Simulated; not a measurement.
Job for the program: R-CAM-B3LYP/def2-TZVPPD on CH4O (SMILES CO). Files ending in .json are basis or fitting sets from the Basis Set Exchange.

Input:
```yaml
crystal:
  periodic: [false, false, false]
  atoms:
    - {symbol: C, position_ang: [-0.44998375, 0.17170259, 0.48867825]}
    - {symbol: O, position_ang: [0.79079455, 0.28184996, 1.17473437]}
    - {symbol: H, position_ang: [-1.25318139, 0.70804204, 1.00507366]}
    - {symbol: H, position_ang: [-0.70256932, -0.88704816, 0.46579180]}
    - {symbol: H, position_ang: [-0.38136734, 0.53591060, -0.54148981]}
    - {symbol: H, position_ang: [1.04205003, 1.21009986, 1.21463627]}
basis:
  gaussian:
    orbitals: def2-TZVPPD.json
hamiltonian:
  xc: {name: CAM-B3LYP}
scf: {lower_state_search: off}
```

Output:

```
WARN dft: RAYON_NUM_THREADS=2 ignored (pool sized by the plan → 2); use --threads N
Functional definition: CAM-B3LYP
these checks for a lower state are left out or cut short: stability, starts, cluster_reference, orbital_swaps, neighbouring_geometries, increment
integrals: 0.04 GiB planned
594 factors; their error is unknown
integrals: 0.07 GiB planned
212 factors; integrals over basis functions are off by at most 3.4e-5 eV
mean field: 0.49 GiB planned
mean field evaluation 1: about -3145.2886 eV, gradient 4.6e1 eV
mean field evaluation 2: about -3143.8086 eV, gradient 5.6e1 eV
mean field evaluation 4: about -3149.0831 eV, gradient 1.7e0 eV
mean field evaluation 8: about -3149.0891 eV, gradient 2.9e-2 eV
mean field evaluation 16: about -3149.0789 eV, gradient 4.3e-6 eV
mean field -3149.07891805 eV, -115.7265157161 hartree, gradient 4.4e-6 eV, S^2 0.000000; 0 other end points of the search recorded, 0 dependent functions left out
reference -3149.07902518 eV, -115.7265196529 hartree; 9, 9 occupied and 136, 136 virtual orbitals, 594 factors
Total energy: -3149.07902518 eV, -115.7265196529 hartree
Checks for a lower state left out: stability, starts, cluster_reference, orbital_swaps, neighbouring_geometries, increment
```

Self-consistency was reached.

Cost: very roughly 1.6 core-seconds.
